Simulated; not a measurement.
`C/C=C\OC` → `C=COC` + `[CH2]` (triplet) at 400 K and 1 bar (formal loss of a carbene).

Program: an electronic-structure code. Geometries: PBE0-D4/def2-TZVP. ΔE: electronic, gas phase. CBS: MP2 limit from def2 TZ/QZ plus the TZ coupled-cluster correction, frozen cores. This one scheme is used for every species. Triplets are unrestricted, without spin–orbit coupling. Each species was taken in one conformer, which may not be the lowest.

| species | CCSD(T)/CBS energy (Eh) | H − E (kJ/mol) | S (J/(mol·K)) |
| --- | --- | --- | --- |
| `C/C=C\OC` | -232.15971 | 327.8 | 370.9 |
| `C=COC` | -192.89987 | 247.8 | 309.1 |
| `[CH2]` (triplet) | -39.09499 | 59.0 | 205.7 |

H − E and S are ideal-gas, rigid-rotor, harmonic terms from PBE0-D4/def2-TZVP, for one conformer and one mirror image of each species, with the whole ground term of open shells counted as degenerate. 1 Eh = 2625.50 kJ/mol, R = 8.31446 J/(mol·K).

Problem. By hand: ΔE, ΔH, ΔS and ΔG.

Solution. ΔE = (-192.89987) + (-39.09499) − (-232.15971) = 0.16485 Eh = 432.8 kJ/mol. Δ(H − E) = 247.8 + 59.0 − 327.8 = -21.0, so ΔH = 411.8 kJ/mol. ΔS = 309.1 + 205.7 − 370.9 = 143.9 J/(mol·K). ΔG = 411.8 − 400 × (143.9)/1000 = 354.2 kJ/mol.

Problem. By hand: the equilibrium constant, and the temperature at which ΔG would vanish if ΔH and ΔS stayed fixed.

Solution. log₁₀ K = −ΔG/(RT ln 10) = -46.3. ΔG = 0 at ΔH/ΔS = 2862 K, far beyond where these terms or the molecules hold.

The number of gas molecules changes by +1, which sets the sign of ΔS. A doubt of 5 kJ/mol in ΔE shifts log₁₀ K by 0.7 here. Other conformers and mirror images would add mixing entropy, several J/(mol·K) or more a flexible species. Modes under 60 cm⁻¹, often nearly free rotors, make the harmonic entropy too high. A triplet takes part, so the spin changes. These are equilibria of isolated gas molecules and say nothing of rates. Largest T1 diagnostic: 0.012 (customary marks: 0.02 for closed shells, 0.045 for open ones).

Wall-clock times of runs on species here (3 to 13 atoms): PBE0-D4/def2-TZVP relaxation (3 runs), 2.4 to 22 s each; PBE0-D4/def2-TZVP vibrational analysis (3 runs), 1.9 s to 2.3 min each. They ran on 2 to 4 threads of AMD EPYC 7R13 or AMD EPYC 9R45 (where recorded). Some hosts were shared with other jobs. The program was a development build.
